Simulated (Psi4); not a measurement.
The Psi4 input:
```
memory 2 GB

molecule {
-1 1
C     0.10210539    0.67520826    0.00485216
C     1.34731481    1.04507097    0.01187153
Cl   -0.73486159   -0.75123729   -0.00767688
H     2.19266263    0.35806744    0.01041576
H     1.60346329    2.09129104    0.01974902
}

set {
  basis sto-3g
}

energy('mp2')
print_variables()
```

**Question.** Estimate the number of basis functions that Psi4 1.11 with MP2/STO-3G returns for this input.

**Answer.** 21

**Question.** What nuclear repulsion energy does MP2/STO-3G give?

**Answer.** 81.4374 Eh

**Question.** What MP2 correlation energy does MP2/STO-3G give?

**Answer.** -0.1016 Eh

**Question.** Estimate the total energy that MP2/STO-3G returns for this input.

**Answer.** -1060.702703 Ry

A gas-phase anion may not be bound at this level; its values then depend on the basis.
